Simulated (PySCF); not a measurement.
NICS in rings of unrelated molecules.

Definitions: NICS(0) = −σiso at the ring centroid; NICS(1) = −σiso and NICS(1)zz = −σzz at ±1 Å along the ring normal z. Level: GIAO PBE0/pcSseg-1 (PySCF, non-relativistic, gas phase) on the GFN2-xTB geometries, one conformer each. Atom numbers follow the mapped SMILES.

Problem. Order these rings by mean NICS(1)zz, lowest (most negative) first (ppm).
A. ring C5–C6–C7–C8–S9 in `[CH3:1][S:2](=[O:3])(=[O:4])[c:5]1[cH:6][cH:7][cH:8][s:9]1`
B. ring C3–C4–C5–C6–C7–C8 in `[F:1][CH2:2][c:3]1[cH:4][cH:5][cH:6][cH:7][cH:8]1`
C. ring C3–C4–C5–C6–C7 in `[CH2:1]=[CH:2][C:3]1=[CH:4][CH:5]=[CH:6][C@@H:7]1[F:8]`
D. ring C3–C8–Si9–C10 in `[CH3:1][O:2][C:3]1([CH2:4][CH:5]([F:6])[F:7])[CH2:8][SiH2:9][CH2:10]1`
E. ring C2–C3–C4–O5–Si6 in `[CH3:1][C@@H:2]1[CH2:3][CH2:4][O:5][SiH2:6]1`
F. ring C3–N4–C5–N6–N7–C8 in `[O:1]=[CH:2][c:3]1[n:4][cH:5][n:6][n:7][c:8]1[O:9][SiH3:10]`

Solution. B (-29.0), A (-26.1), F (-24.6), E (-3.6), C (0.3), D (3.4).

| SMILES | ring | NICS(0) | NICS(1) | NICS(1)zz | HOMA | rms pucker (Å) | ring atoms with four or more neighbours |
| --- | --- | --- | --- | --- | --- | --- | --- |
| FCc1ccccc1 | 6-membered carbocycle; formal bonds all aromatic | -8.5 | -11.4 | -29.0 | 1.00 | 0.00 | 0 |
| CS(=O)(=O)c1cccs1 | 5-membered ring with S; formal bonds all aromatic | -12.8 | -11.3 | -26.1 | 0.82 | 0.00 | 0 |
| O=Cc1ncnnc1O[SiH3] | 6-membered ring with 3 N; formal bonds all aromatic | -4.8 | -10.5 | -24.6 | 0.94 | 0.00 | 0 |
| C[C@@H]1CCO[SiH2]1 | 5-membered ring with O and Si; formal bonds all single | -5.9 | -3.2 | -3.6 | – | 0.16 | 4 |
| C=CC1=CC=C[C@@H]1F | 5-membered carbocycle; formal bonds 2 double, 3 single | 1.1 | -2.5 | 0.3 | – | 0.02 | 1 |
| COC1(CC(F)F)C[SiH2]C1 | 4-membered ring with Si; formal bonds all single | -1.4 | -1.7 | 3.4 | – | 0.09 | 4 |

NICS(0) gives another order. The isotropic NICS(1) gives the same order. HOMA uses Krygowski's 1993 parameters; it is left out where a ring has a four-coordinate atom, a triple bond, no multiple bond or a kind of bond without parameters. NICS(1) and NICS(1)zz are means over the two faces.

Cost: 6 timed runs behind this (PBE0/pcSseg-1 NMR shielding; inputs of 15 to 22 atoms) took 12 s to 3.1 min of wall time each (median 41 s), on one thread of various AMD EPYC, Arm Neoverse and Intel Xeon processors (where recorded). Some hosts were shared with other jobs.
